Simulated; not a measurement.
# How the surface energy of the (110) face (lowest termination tried) of rock-salt NaI moves with the method

No measured value is used here.

```
level (code)     value (J/m²)
---------------  ------------
PBE             0.19
PBEsol    (withheld)
r²SCAN          0.24
```

Problem. Complete the blanks.

Solution. 
- PBEsol, value (J/m²): 0.23

Computed faces are unreconstructed. Each level is taken at its own relaxed cell. The program's density-functional and Hartree–Fock values are scalar-relativistic unless marked +SOC, with PAW data made under PBE.
